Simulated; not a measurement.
# Molecular dynamics of C2H4N, charge +1

Input:

```yaml
crystal:
  periodic: [false, false, false]
  atoms:
    - { symbol: C, position_ang: [-0.705686, 0.533365, -0.285892] }
    - { symbol: C, position_ang: [0.384, -0.290543, 0.155529] }
    - { symbol: "N", position_ang: [1.268691, -0.958599, 0.51371] }
    - { symbol: H, position_ang: [-1.5258, -0.096642, -0.677815] }
    - { symbol: H, position_ang: [-0.367323, 1.215941, -1.087586] }
    - { symbol: H, position_ang: [-1.092444, 1.137461, 0.555888] }
    - { symbol: H, position_ang: [2.038561, -1.540993, 0.826156] }
total_charge: 1
magnetization:
  spin_polarized: true
basis:
  gaussian: { orbitals: "6-31G" }
hamiltonian:
  xc: pbe
  dispersion: d4
md:
  timestep: 0.5
  n_steps: 150
  ensemble: nvt_langevin
  temperature: 1000.0
  initial_velocities: maxwell_boltzmann
  seed: 391685
  friction: 0.02
  temperature_schedule:
    - { n_steps: 37, end_temperature: 1000.0 }
    - { n_steps: 113, end_temperature: 2000.0 }
```

Run as:

```bash
$ dft run input.yaml --threads 1 --pin off --max-ram 2048MiB --backend cpu --events-out ev --progress --plain --runs-dir out
```

It starts from a relaxed structure.

Output, in part (step lines, the closing report, with atoms numbered from 0):

```
md step     0: t =     0.00 fs  T =   857.1 K (target 1000.0 K)  F+E_penalty+E_count = -3615.43410031 eV  E_kin = 0.775560 eV  (24 SCF iters)
[... lines left out ...]
Total energy: -3614.34017832 eV, -132.8245516655 hartree
Atom 0 at    -0.553511     0.785081    -0.879426 Å, force     2.621414    -2.013931    -4.658780 eV/Å
Atom 1 at     0.338939    -0.463602    -0.457303 Å, force    -3.389252     5.354967    -1.710198 eV/Å
Atom 2 at     1.207607    -1.038734     0.033372 Å, force     1.048899    -2.366874     1.227875 eV/Å
Atom 3 at    -1.190896     0.505294    -1.844326 Å, force     0.796161     0.030599     1.959140 eV/Å
Atom 4 at     0.198154     1.573620    -1.462540 Å, force    -1.459331    -1.517094     2.145726 eV/Å
Atom 5 at    -1.192891     1.090511    -0.083460 Å, force    -0.357565     0.597472     1.020083 eV/Å
Atom 6 at     1.539917    -1.845530     0.549610 Å, force     0.739674    -0.085139     0.016155 eV/Å
Dipole moment:     0.015748    -0.205323     0.081100 e Å
```

The steps, from the saved trajectory:

```tsv
time (fs)	T (K)	potential energy less start (eV)
0.0	857	0.000
2.5	678	0.225
5.0	340	0.563
7.5	405	0.567
10.0	717	0.331
12.5	889	0.288
15.0	765	0.456
17.5	571	0.574
20.0	524	0.579
22.5	758	0.461
25.0	759	0.665
27.5	753	0.782
30.0	750	0.976
32.5	1354	0.522
35.0	1028	0.889
37.5	1325	0.567
40.0	1218	0.876
42.5	1033	1.169
45.0	1445	0.873
47.5	1276	1.117
50.0	1494	0.846
52.5	1151	1.291
55.0	1382	1.212
57.5	1641	0.580
60.0	1473	0.650
62.5	1666	0.730
65.0	824	1.374
67.5	1133	1.285
70.0	1292	1.364
72.5	1656	1.024
75.0	1580	1.094
```

The run went to its last step. The schedule's set-point averaged 1668 K over the second half and the system 1357 K, so it lags behind the ramp. A run of 0.075 ps of so small a system gives no equilibrium averages. Limits of this set-up: no polarisation functions, the dipole of an ion depends on the origin.

The same pairs are bonded in the first frame and the last. Pairs count as bonded within 1.25 times the sum of covalent radii (0.12 Å more for H–H).

Last frame:

```xyz
7
Properties=species:S:1:pos:R:3
C -0.553 0.785 -0.879
C 0.339 -0.464 -0.457
N 1.208 -1.039 0.033
H -1.191 0.505 -1.844
H 0.198 1.574 -1.462
H -1.193 1.091 -0.084
H 1.540 -1.845 0.550
```

Run time: 2.8 min on 1 CPU thread of a shared host.
